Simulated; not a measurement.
Input file:

```yaml
crystal:
  periodic: [false, false, false]
  atoms:
    - {symbol: Co, position_ang: [0.000000, -0.043234, 0.323378]}
    - {symbol: O, position_ang: [0.000000, 0.073109, -1.241595]}
    - {symbol: H, position_ang: [0.000000, 1.367368, 0.800755]}
basis:
  gaussian: {orbitals: def2-TZVPP}
total_charge: 1
magnetization: {spin_polarized: false, initial_magnetization: 1}
correlation: {method: ccsdt_q, electrons: outside_noble_gas}
```

```sh
$ dft run in.yaml --threads 2 --pin off --events-out ev --progress --plain --max-ram 23808MiB --backend cuda --devices 0, --max-vram 18GiB
```

The program prints:

```
1414 factors; integrals over basis functions are off by at most 1.8e-7 eV
mean field evaluation 1: about -39600.6557 eV, gradient 1.5e2 eV
mean field evaluation 2: about -39600.6566 eV, gradient 1.5e2 eV
mean field evaluation 4: about -39622.3418 eV, gradient 3.1e1 eV
mean field evaluation 8: about -39625.5319 eV, gradient 6.4e0 eV
mean field evaluation 16: about -39626.2709 eV, gradient 1.9e0 eV
mean field evaluation 32: about -39626.9101 eV, gradient 3.3e0 eV
mean field evaluation 64: about -39627.9598 eV, gradient 1.1e-1 eV
mean field evaluation 96: about -39626.7258 eV, gradient 1.4e-1 eV
mean field evaluation 128: about -39624.8195 eV, gradient 2.1e0 eV
mean field evaluation 160: about -39626.2727 eV, gradient 1.8e1 eV
...
mean field -39627.96696625 eV, -1456.3009252089 hartree, gradient 1.9e-6 eV, S^2 0.750000; 24 other end points of the search recorded, 0 dependent functions left out
...
determinant -39627.96696625 eV, -1456.3009252089 hartree, with singles and doubles -39643.90977633 eV, -1456.8868126728 hartree
determinant -39627.84059937 eV, -1456.2962813119 hartree, with singles and doubles -39643.78744333 eV, -1456.8823170182 hartree
determinant -39627.73176127 eV, -1456.2922815854 hartree, with singles and doubles -39644.25272485 eV, -1456.8994157984 hartree
determinant -39627.03433777 eV, -1456.2666517446 hartree, with singles and doubles -39644.41826351 eV, -1456.9054992323 hartree
determinant -39626.81857804 eV, -1456.2587227205 hartree, with singles and doubles -39642.03469910 eV, -1456.8179048557 hartree
determinant -39626.80075911 eV, -1456.2580678872 hartree, with singles and doubles -39644.13089247 eV, -1456.8949385411 hartree
determinant -39626.72678972 eV, -1456.2553495623 hartree, with singles and doubles -39644.39990352 eV, -1456.9048245149 hartree
determinant -39626.60929639 eV, -1456.2510317618 hartree, with singles and doubles -39641.88167866 eV, -1456.8122814581 hartree
determinant -39626.48011290 eV, -1456.2462843562 hartree, with singles and doubles -39644.09729096 eV, -1456.8937037085 hartree
determinant -39626.42133268 eV, -1456.2441242230 hartree, with singles and doubles -39644.18772864 eV, -1456.8970272319 hartree
determinant -39626.28111444 eV, -1456.2389712978 hartree, with singles and doubles -39644.18768010 eV, -1456.8970254481 hartree
determinant -39625.73744536 eV, -1456.2189918273 hartree, with singles and doubles -39640.93140448 eV, -1456.7773595262 hartree
determinant -39624.97542724 eV, -1456.1909881781 hartree, with singles and doubles -39643.99645412 eV, -1456.8899980230 hartree
determinant -39627.96696625 eV, -1456.3009252089 hartree, with singles and doubles -39643.78750050 eV, -1456.8823191190 hartree
determinant -39627.84059937 eV, -1456.2962813119 hartree, with singles and doubles -39643.67459221 eV, -1456.8781698161 hartree
determinant -39627.73176127 eV, -1456.2922815854 hartree, with singles and doubles -39644.11076076 eV, -1456.8941987144 hartree
determinant -39627.03433777 eV, -1456.2666517446 hartree, with singles and doubles -39644.29906117 eV, -1456.9011186270 hartree
determinant -39626.81857804 eV, -1456.2587227205 hartree, with singles and doubles -39641.89114488 eV, -1456.8126293354 hartree
determinant -39626.80075911 eV, -1456.2580678872 hartree, with singles and doubles -39644.00133176 eV, -1456.8901772730 hartree
determinant -39626.72678972 eV, -1456.2553495623 hartree, with singles and doubles -39644.27416376 eV, -1456.9002036642 hartree
determinant -39626.60929639 eV, -1456.2510317618 hartree, with singles and doubles -39641.75251328 eV, -1456.8075347181 hartree
determinant -39626.48011290 eV, -1456.2462843562 hartree, with singles and doubles -39643.96193865 eV, -1456.8887296028 hartree
determinant -39626.42133268 eV, -1456.2441242230 hartree, with singles and doubles -39644.05326501 eV, -1456.8920857847 hartree
determinant -39626.28111444 eV, -1456.2389712978 hartree, with singles and doubles -39644.02607110 eV, -1456.8910864269 hartree
determinant -39625.73744536 eV, -1456.2189918273 hartree, with singles and doubles -39640.82430361 eV, -1456.7734236419 hartree
determinant -39624.97542724 eV, -1456.1909881781 hartree, with singles and doubles -39643.84469724 eV, -1456.8844210604 hartree
determinant -39627.96696625 eV, -1456.3009252089 hartree, with singles and doubles -39643.74725828 eV, -1456.8808402449 hartree
determinant -39627.73176127 eV, -1456.2922815854 hartree, with singles and doubles -39644.72255979 eV, -1456.9166819142 hartree
determinant -39627.03433777 eV, -1456.2666517446 hartree, with singles and doubles -39644.65808710 eV, -1456.9143125865 hartree
determinant -39626.80075911 eV, -1456.2580678872 hartree, with singles and doubles -39644.84277996 eV, -1456.9210999238 hartree
determinant -39626.72678972 eV, -1456.2553495623 hartree, with singles and doubles -39644.87557219 eV, -1456.9223050161 hartree
determinant -39626.48011290 eV, -1456.2462843562 hartree, with no singles and doubles
determinant -39626.42133268 eV, -1456.2441242230 hartree, with singles and doubles -39644.42886029 eV, -1456.9058886566 hartree
determinant -39626.28111444 eV, -1456.2389712978 hartree, with singles and doubles -39644.69456371 eV, -1456.9156530770 hartree
determinant -39624.97542724 eV, -1456.1909881781 hartree, with singles and doubles -39644.82978851 eV, -1456.9206224968 hartree
...
determinant -39625.90149556 eV, -1456.2250205613 hartree, with singles and doubles -39644.44531939 eV, -1456.9064935175 hartree
determinant -39625.90149556 eV, -1456.2250205613 hartree, with singles and doubles -39644.73964146 eV, -1456.9173096540 hartree
unrestricted determinant -39631.52482258 eV, -1456.4316740176 hartree, S^2 2.4863
10 core orbitals not correlated: weight in the atoms' cores, before any rotation towards them, 0.999 or more for the frozen orbitals, at most 0.001 for the correlated occupied ones
reference -39626.80075911 eV, -1456.2580678872 hartree; 8, 7 occupied and 91, 92 virtual orbitals, 1414 factors
second order -15.33124738 eV of doubles, -0.01457578 eV of singles
...
cycle 185  -19.45715159 eV  change   -5.8e-8 eV  update   2.6e-7
cycle 186  -19.45715159 eV  change    6.1e-9 eV  update   2.6e-7
cycle 187  -19.45715161 eV  change   -3.0e-8 eV  update   2.6e-7
cycle 188  -19.45715162 eV  change   -7.1e-9 eV  update   2.6e-7
cycle 189  -19.45715160 eV  change    2.5e-8 eV  update   2.5e-7
cycle 190  -19.45715165 eV  change   -5.0e-8 eV  update   2.5e-7
cycle 191  -19.45715196 eV  change   -3.2e-7 eV  update   2.3e-7
cycle 192  -19.45715214 eV  change   -1.8e-7 eV  update   2.0e-7
cycle 193  -19.45715238 eV  change   -2.4e-7 eV  update   1.8e-7
cycle 194  -19.45715243 eV  change   -4.3e-8 eV  update   1.6e-7
perturbative correction -1.50595243 eV, -0.0553427311 hartree
WARN: the results are in doubt because among natural orbitals full CI differs from the method by +0.211 eV
Total energy: -39647.76386397 eV, -1457.0284477814 hartree
In doubt: among natural orbitals full CI differs from the method by +0.211 eV
```

The determinant lies 1.17 eV above the lowest one of its kind in the log. The T1 diagnostic is 0.320, too large for the energy to be relied on.

Ran on 2 threads of AMD EPYC 7R13 with a shared H100 80 GB, shared host: 7.9 min wall, 2.7 GiB peak host memory.
